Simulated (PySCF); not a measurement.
# CN⁻: the SCF solver's settings, part 3 of 3

PySCF 2.14.0; each run moves one setting of the base script, with the edits that it forces. The steps go on from the part before.

## 5. DIIS space 2

Run 3 changes DIIS space: default → 2.

File input.py:

```python
from pyscf import gto, scf, mcscf

mol = gto.M(
    atom='C 0 0 0; N 0 0 1.187',
    basis='def2-svpd',
    charge=-1,
    spin=0,
    symmetry=True,
    verbose=4,
)
mf = scf.RHF(mol)
mf.diis_space = 2
mf.kernel()
mc = mcscf.CASCI(mf, 6, 8)
mc.kernel()
mc.analyze()
mf.dip_moment()
print('orbital energies (hartree):', mf.mo_energy[..., max(0, mol.nelec[1]-3):mol.nelec[0]+3].round(4))
```

Command:

```bash
> OMP_NUM_THREADS=1 python input.py
```

Log:

```text
[... 37 set-up lines left out, the same as in an earlier log ...]
diis_space = 2
[... 10 set-up lines left out, the same as in an earlier log ...]
init E= -92.0628359694968
HOMO (A1) = -0.273999551289485  LUMO (E1y) = 0.0986007608745983  gap/eV = 10.13897
cycle= 1 E= -92.1923869181717  delta_E= -0.13  |g|= 0.341  |ddm|=  1.6
HOMO (E1y) = -0.119795917209759  LUMO (A1) = 0.353374021205841  gap/eV = 12.87561
cycle= 2 E= -92.2135222547059  delta_E= -0.0211  |g|= 0.271  |ddm|= 0.735
HOMO (A1) = -0.165138497044913  LUMO (A1) = 0.361573573557943  gap/eV = 14.33257
cycle= 3 E= -92.2291852775736  delta_E= -0.0157  |g|= 0.0401  |ddm|= 0.301
HOMO (E1y) = -0.182351181577776  LUMO (A1) = 0.359788667451855  gap/eV = 14.75238
cycle= 4 E= -92.2297781335229  delta_E= -0.000593  |g|= 0.0118  |ddm|= 0.0742
HOMO (A1) = -0.180725899916842  LUMO (A1) = 0.360939542288517  gap/eV = 14.73947
cycle= 5 E= -92.2298344256364  delta_E= -5.63e-05  |g|= 0.00508  |ddm|= 0.0346
HOMO (A1) = -0.182057585081417  LUMO (A1) = 0.360752650184542  gap/eV = 14.77062
cycle= 6 E= -92.2298439742809  delta_E= -9.55e-06  |g|= 0.00304  |ddm|= 0.00934
HOMO (A1) = -0.181975039125354  LUMO (A1) = 0.360924077574918  gap/eV = 14.77304
cycle= 7 E= -92.2298466552808  delta_E= -2.68e-06  |g|= 0.000892  |ddm|= 0.0064
HOMO (A1) = -0.181994256199426  LUMO (A1) = 0.360960294980038  gap/eV = 14.77455
cycle= 8 E= -92.2298471842767  delta_E= -5.29e-07  |g|= 0.000515  |ddm|= 0.00305
HOMO (A1) = -0.181986023046128  LUMO (A1) = 0.360997685695324  gap/eV = 14.77534
cycle= 9 E= -92.2298472899287  delta_E= -1.06e-07  |g|= 0.00025  |ddm|= 0.00163
HOMO (A1) = -0.182000374855139  LUMO (A1) = 0.360998643517399  gap/eV = 14.77576
cycle= 10 E= -92.2298473206448  delta_E= -3.07e-08  |g|= 0.000156  |ddm|= 0.000554
HOMO (A1) = -0.181991709138346  LUMO (A1) = 0.361008397388247  gap/eV = 14.77579
cycle= 11 E= -92.2298473292953  delta_E= -8.65e-09  |g|= 5.56e-05  |ddm|= 0.000382
HOMO (A1) = -0.181992497734038  LUMO (A1) = 0.361011384934905  gap/eV = 14.77589
cycle= 12 E= -92.2298473317637  delta_E= -2.47e-09  |g|= 3.83e-05  |ddm|= 0.000227
HOMO (A1) = -0.181988967787492  LUMO (A1) = 0.361014493874774  gap/eV = 14.77588
cycle= 13 E= -92.2298473322067  delta_E= -4.43e-10  |g|= 2.15e-05  |ddm|= 0.000109
HOMO (A1) = -0.181990710689433  LUMO (A1) = 0.361013996335866  gap/eV = 14.77591
Extra cycle  E= -92.2298473323356  delta_E= -1.29e-10  |g|= 2.12e-05  |ddm|= 3.98e-05
converged SCF energy = -92.2298473323356
Symmetries of active orbitals: A1 E1x E1y A1 A1 A1
Active space CI wfn symmetry = A1

******** <class 'pyscf.mcscf.casci_symm.SymAdaptedCASCI'> ********
CAS (4e+4e, 6o), ncore = 3, nvir = 31
natorb = False
canonicalization = True
sorting_mo_energy = False
******** <class 'pyscf.fci.direct_spin1_symm.FCISolver'> ********
max. cycles = 200
conv_tol = 1e-08
davidson only = False
linear dependence = 1e-12
level shift = 0.001
max iter space = 12
nroots = 1
pspace_size = 400
spin = None
Input CI wfn symmetry = A1
Density matrix diagonal elements [1.99882953e+00 1.99994101e+00 1.99994101e+00 1.99666965e+00
 3.67321104e-03 9.45594320e-04]
CASCI converged
CASCI E = -92.2319264438795  E(CI) = -13.7604069794887  S^2 = 0.0000000
Natural occ [1.99915295e+00 1.99994101e+00 1.99994101e+00 1.99657621e+00
 3.46587815e-03 9.22946323e-04]
Natural orbital (expansion on meta-Lowdin AOs) in CAS space
               #1        #2        #3        #4        #5
0 C 1s          -0.00036   0.00000   0.00000  -0.00226   0.00090
0 C 2s           0.21234   0.00000   0.00000  -0.68067  -0.10616
0 C 3s          -0.04811  -0.00000   0.00000  -0.17219   0.58289
0 C 4s          -0.02558  -0.00000  -0.00000  -0.05419   0.73037
0 C 2px         -0.00000  -0.62817  -0.00000   0.00000   0.00000
0 C 2py          0.00000  -0.00000  -0.62817   0.00000   0.00000
0 C 2pz          0.03455  -0.00000   0.00000   0.68618   0.11700
0 C 3px         -0.00000  -0.03466   0.00000   0.00000   0.00000
0 C 3py          0.00000  -0.00000  -0.03466   0.00000   0.00000
0 C 3pz         -0.06305  -0.00000   0.00000   0.03510  -0.21929
0 C 3dxy         0.00000   0.00000  -0.00000   0.00000  -0.00000
0 C 3dyz         0.00000  -0.00000  -0.06018   0.00000   0.00000
0 C 3dz^2        0.00986  -0.00000   0.00000   0.03114  -0.06520
0 C 3dxz        -0.00000  -0.06018   0.00000   0.00000   0.00000
0 C 3dx2-y2     -0.00000  -0.00000   0.00000   0.00000  -0.00000
0 C 4dxy        -0.00000   0.00000  -0.00000  -0.00000   0.00000
0 C 4dyz         0.00000  -0.00000  -0.01056   0.00000   0.00000
0 C 4dz^2       -0.01379  -0.00000   0.00000  -0.00149  -0.06309
0 C 4dxz        -0.00000  -0.01056   0.00000   0.00000   0.00000
0 C 4dx2-y2     -0.00000   0.00000  -0.00000   0.00000  -0.00000
1 N 1s           0.00328   0.00000   0.00000   0.00071  -0.00120
1 N 2s          -0.53289   0.00000  -0.00000   0.03007  -0.00665
1 N 3s          -0.11501   0.00000  -0.00000  -0.07176   0.03889
1 N 4s          -0.03502  -0.00000   0.00000  -0.04695   0.16514
1 N 2px         -0.00000   0.77299   0.00000   0.00000  -0.00000
1 N 2py          0.00000   0.00000   0.77299  -0.00000  -0.00000
1 N 2pz          0.80356  -0.00000  -0.00000   0.14738   0.07060
1 N 3px          0.00000  -0.04094   0.00000  -0.00000  -0.00000
1 N 3py         -0.00000   0.00000  -0.04094  -0.00000  -0.00000
1 N 3pz         -0.02655   0.00000   0.00000   0.01336  -0.08137
1 N 3dxy         0.00000   0.00000   0.00000   0.00000   0.00000
1 N 3dyz         0.00000  -0.00000   0.03243   0.00000   0.00000
1 N 3dz^2        0.04011  -0.00000  -0.00000   0.02838  -0.03180
1 N 3dxz        -0.00000   0.03243  -0.00000   0.00000   0.00000
1 N 3dx2-y2      0.00000  -0.00000   0.00000  -0.00000   0.00000
1 N 4dxy        -0.00000  -0.00000   0.00000   0.00000  -0.00000
1 N 4dyz         0.00000  -0.00000  -0.01477   0.00000   0.00000
1 N 4dz^2       -0.00421  -0.00000  -0.00000   0.00997  -0.06375
1 N 4dxz        -0.00000  -0.01477  -0.00000   0.00000   0.00000
1 N 4dx2-y2      0.00000   0.00000  -0.00000  -0.00000   0.00000
               #6
0 C 1s           0.00073
0 C 2s           0.12827
0 C 3s          -0.15368
0 C 4s           0.02111
0 C 2px          0.00000
0 C 2py         -0.00000
0 C 2pz          0.18782
0 C 3px         -0.00000
0 C 3py         -0.00000
0 C 3pz          0.29336
0 C 3dxy         0.00000
0 C 3dyz        -0.00000
0 C 3dz^2       -0.13145
0 C 3dxz        -0.00000
0 C 3dx2-y2      0.00000
0 C 4dxy         0.00000
0 C 4dyz        -0.00000
0 C 4dz^2       -0.26386
0 C 4dxz        -0.00000
0 C 4dx2-y2      0.00000
1 N 1s          -0.00071
1 N 2s          -0.14521
1 N 3s           0.56653
1 N 4s           0.59841
1 N 2px         -0.00000
1 N 2py         -0.00000
1 N 2pz         -0.00864
1 N 3px          0.00000
1 N 3py          0.00000
1 N 3pz          0.21150
1 N 3dxy        -0.00000
1 N 3dyz        -0.00000
1 N 3dz^2       -0.07583
1 N 3dxz        -0.00000
1 N 3dx2-y2     -0.00000
1 N 4dxy         0.00000
1 N 4dyz        -0.00000
1 N 4dz^2        0.02338
1 N 4dxz        -0.00000
1 N 4dx2-y2     -0.00000
<mo_coeff-mcscf|mo_coeff-hf>  1      1        1.00000000
<mo_coeff-mcscf|mo_coeff-hf>  2      2        1.00000000
<mo_coeff-mcscf|mo_coeff-hf>  3      3        1.00000000
<mo_coeff-mcscf|mo_coeff-hf>  4      4        1.00000000
<mo_coeff-mcscf|mo_coeff-hf>  5      5        1.00000000
<mo_coeff-mcscf|mo_coeff-hf>  6      6        1.00000000
<mo_coeff-mcscf|mo_coeff-hf>  7      7        1.00000000
<mo_coeff-mcscf|mo_coeff-hf>  8      8        1.00000000
<mo_coeff-mcscf|mo_coeff-hf>  9      9        1.00000000
<mo_coeff-mcscf|mo_coeff-hf>  10     10       0.99998728
<mo_coeff-mcscf|mo_coeff-hf>  11     11       0.99998728
<mo_coeff-mcscf|mo_coeff-hf>  12     12       0.99999851
<mo_coeff-mcscf|mo_coeff-hf>  13     13       0.99999968
<mo_coeff-mcscf|mo_coeff-hf>  14     14       0.99999968
<mo_coeff-mcscf|mo_coeff-hf>  15     15       0.99998995
<mo_coeff-mcscf|mo_coeff-hf>  16     16       0.99998995
<mo_coeff-mcscf|mo_coeff-hf>  17     17       0.99999220
<mo_coeff-mcscf|mo_coeff-hf>  18     18       0.99999220
<mo_coeff-mcscf|mo_coeff-hf>  19     19       0.99999870
<mo_coeff-mcscf|mo_coeff-hf>  20     20       0.99999974
<mo_coeff-mcscf|mo_coeff-hf>  21     21       0.99999974
<mo_coeff-mcscf|mo_coeff-hf>  22     22       0.99999728
<mo_coeff-mcscf|mo_coeff-hf>  23     23       0.99999138
<mo_coeff-mcscf|mo_coeff-hf>  24     24       0.99999138
<mo_coeff-mcscf|mo_coeff-hf>  25     25       0.99999939
<mo_coeff-mcscf|mo_coeff-hf>  26     26       0.99987857
<mo_coeff-mcscf|mo_coeff-hf>  27     27       0.99987857
<mo_coeff-mcscf|mo_coeff-hf>  28     28       0.99999958
<mo_coeff-mcscf|mo_coeff-hf>  29     29       0.99999958
<mo_coeff-mcscf|mo_coeff-hf>  30     30       0.99999741
<mo_coeff-mcscf|mo_coeff-hf>  31     31       0.99999964
<mo_coeff-mcscf|mo_coeff-hf>  32     32       0.99999964
<mo_coeff-mcscf|mo_coeff-hf>  33     33       0.99999942
<mo_coeff-mcscf|mo_coeff-hf>  34     34       0.99999942
<mo_coeff-mcscf|mo_coeff-hf>  35     35       0.99999970
<mo_coeff-mcscf|mo_coeff-hf>  36     36       0.99999970
<mo_coeff-mcscf|mo_coeff-hf>  37     37       0.99999955
<mo_coeff-mcscf|mo_coeff-hf>  38     38       0.99999969
<mo_coeff-mcscf|mo_coeff-hf>  39     39       0.99999969
<mo_coeff-mcscf|mo_coeff-hf>  40     40       0.99999962
** Largest CI components **
  [alpha occ-orbitals] [beta occ-orbitals]            CI coefficient
  [0 1 2 3]            [0 1 2 3]                      -0.998782842485
 ** Mulliken pop on meta-lowdin orthogonal AOs  **
 ** Mulliken pop  **
pop of  0 C 1s            1.99998
pop of  0 C 2s            1.52211
pop of  0 C 3s            0.06705
pop of  0 C 4s            0.00918
pop of  0 C 2px           0.78917
pop of  0 C 2py           0.78917
pop of  0 C 2pz           1.24802
pop of  0 C 3px           0.00240
pop of  0 C 3py           0.00240
pop of  0 C 3pz           0.01665
pop of  0 C 3dxy          0.00000
pop of  0 C 3dyz          0.00724
pop of  0 C 3dz^2         0.00579
pop of  0 C 3dxz          0.00724
pop of  0 C 3dx2-y2       0.00000
pop of  0 C 4dxy          0.00000
pop of  0 C 4dyz          0.00022
pop of  0 C 4dz^2         0.00047
pop of  0 C 4dxz          0.00022
pop of  0 C 4dx2-y2       0.00000
pop of  1 N 1s            1.99998
pop of  1 N 2s            1.55294
pop of  1 N 3s            0.03966
pop of  1 N 4s            0.00728
pop of  1 N 2px           1.19501
pop of  1 N 2py           1.19501
pop of  1 N 2pz           1.51731
pop of  1 N 3px           0.00335
pop of  1 N 3py           0.00335
pop of  1 N 3pz           0.00452
pop of  1 N 3dxy          0.00000
pop of  1 N 3dyz          0.00210
pop of  1 N 3dz^2         0.00892
pop of  1 N 3dxz          0.00210
pop of  1 N 3dx2-y2       0.00000
pop of  1 N 4dxy          0.00000
pop of  1 N 4dyz          0.00044
pop of  1 N 4dz^2         0.00026
pop of  1 N 4dxz          0.00044
pop of  1 N 4dx2-y2       0.00000
 ** Mulliken atomic charges  **
charge of    0C =     -0.46734
charge of    1N =     -0.53266
Mulliken spin population analysis on meta-Lowdin AOs:
 ** Mulliken pop on meta-lowdin orthogonal AOs  **
 ** Mulliken pop  **
pop of  0 C 1s            0.00000
pop of  0 C 2s           -0.00000
pop of  0 C 3s           -0.00000
pop of  0 C 4s           -0.00000
pop of  0 C 2px          -0.00000
pop of  0 C 2py           0.00000
pop of  0 C 2pz           0.00000
pop of  0 C 3px          -0.00000
pop of  0 C 3py           0.00000
pop of  0 C 3pz           0.00000
pop of  0 C 3dxy         -0.00000
pop of  0 C 3dyz          0.00000
pop of  0 C 3dz^2        -0.00000
pop of  0 C 3dxz          0.00000
pop of  0 C 3dx2-y2       0.00000
pop of  0 C 4dxy         -0.00000
pop of  0 C 4dyz          0.00000
pop of  0 C 4dz^2        -0.00000
pop of  0 C 4dxz         -0.00000
pop of  0 C 4dx2-y2       0.00000
pop of  1 N 1s            0.00000
pop of  1 N 2s            0.00000
pop of  1 N 3s            0.00000
pop of  1 N 4s            0.00000
pop of  1 N 2px           0.00000
pop of  1 N 2py           0.00000
pop of  1 N 2pz          -0.00000
pop of  1 N 3px          -0.00000
pop of  1 N 3py           0.00000
pop of  1 N 3pz           0.00000
pop of  1 N 3dxy          0.00000
pop of  1 N 3dyz          0.00000
pop of  1 N 3dz^2        -0.00000
pop of  1 N 3dxz         -0.00000
pop of  1 N 3dx2-y2       0.00000
pop of  1 N 4dxy          0.00000
pop of  1 N 4dyz          0.00000
pop of  1 N 4dz^2        -0.00000
pop of  1 N 4dxz         -0.00000
pop of  1 N 4dx2-y2       0.00000
 ** Mulliken atomic charges  **
charge of    0C =      6.00000
charge of    1N =      7.00000
spop of 0 C 1s          0.00000
spop of 0 C 2s         -0.00000
spop of 0 C 3s         -0.00000
spop of 0 C 4s         -0.00000
spop of 0 C 2px        -0.00000
spop of 0 C 2py         0.00000
spop of 0 C 2pz         0.00000
spop of 0 C 3px        -0.00000
spop of 0 C 3py         0.00000
spop of 0 C 3pz         0.00000
spop of 0 C 3dxy       -0.00000
spop of 0 C 3dyz        0.00000
spop of 0 C 3dz^2      -0.00000
spop of 0 C 3dxz        0.00000
spop of 0 C 3dx2-y2     0.00000
spop of 0 C 4dxy       -0.00000
spop of 0 C 4dyz        0.00000
spop of 0 C 4dz^2      -0.00000
spop of 0 C 4dxz       -0.00000
spop of 0 C 4dx2-y2     0.00000
spop of 1 N 1s          0.00000
spop of 1 N 2s          0.00000
spop of 1 N 3s          0.00000
spop of 1 N 4s          0.00000
spop of 1 N 2px         0.00000
spop of 1 N 2py         0.00000
spop of 1 N 2pz        -0.00000
spop of 1 N 3px        -0.00000
spop of 1 N 3py         0.00000
spop of 1 N 3pz         0.00000
spop of 1 N 3dxy        0.00000
spop of 1 N 3dyz        0.00000
spop of 1 N 3dz^2      -0.00000
spop of 1 N 3dxz       -0.00000
spop of 1 N 3dx2-y2     0.00000
spop of 1 N 4dxy        0.00000
spop of 1 N 4dyz        0.00000
spop of 1 N 4dz^2      -0.00000
spop of 1 N 4dxz       -0.00000
spop of 1 N 4dx2-y2     0.00000
Mulliken atomic spins:
spin of  0C =      0.00000
spin of  1N =      0.00000

WARN: System has nonzero charge -1; the dipole moment is origin-dependent.
Location of origin: [0. 0. 0.]

Dipole moment(X, Y, Z, Debye):  0.00000,  0.00000, -2.62104
orbital energies (hartree): [-0.1825 -0.1825 -0.182   0.361   0.4443  0.45  ]
```

Run time: 1.4 s. Hardware: 1 thread of Intel Xeon Platinum 8259CL at 2.50GHz, shared host.

This run: E(SCF) = -92.229847 Eh (no change), 13 cycles, E(CAS) − E(SCF) = -0.00208 Eh.

Natural occupations of the active orbitals: 2.00, 2.00, 2.00, 2.00, 0.00, 0.00. All lie within 0.1 of a whole number.

## 6. Comparison

What follows sums up all 3 parts.

| run | E(SCF) (hartree) | from base (eV) | cycles | gap (eV) | after the SCF |
| --- | --- | --- | --- | --- | --- |
| base | -92.229847 | 0 | 9 | 14.78 | CASCI correlation -0.057 eV |
| cycle limit 200 | -92.229847 | 0.0000 | 9 | 14.78 | CASCI correlation -0.057 eV |
| point-group symmetry off | -92.229847 | 0.0000 | 9 | 14.78 | CASCI correlation -0.057 eV |
| DIIS space 2 | -92.229847 | 0.0000 | 13 | 14.78 | CASCI correlation -0.057 eV |

Wall time on 1 thread of Intel Xeon Platinum 8259CL at 2.50GHz, shared host, start-up included: base 1.4 s; cycle limit 200 1.3 s; point-group symmetry off 1.5 s; DIIS space 2 1.4 s.

Distance from each run's final energy (log10 hartree) by cycle:

| run | cycle 1 | cycle 2 | cycle 3 | cycle 5 | cycle 8 | cycle 12 |
| --- | --- | --- | --- | --- | --- | --- |
| base | -1.4 | -1.8 | -3.2 | -5.5 | -10.1 | done |
| cycle limit 200 | -1.4 | -1.8 | -3.2 | -5.5 | -10.1 | done |
| point-group symmetry off | -1.4 | -1.8 | -3.2 | -5.5 | -10.1 | done |
| DIIS space 2 | -1.4 | -1.8 | -3.2 | -4.9 | -6.8 | -9.2 |

**Reading.** The SCF energy stays the same, to the digits that matter, with cycle limit 200 or point-group symmetry off or DIIS space 2. The base needs 9 cycles and the run with DIIS space 2 needs 13.
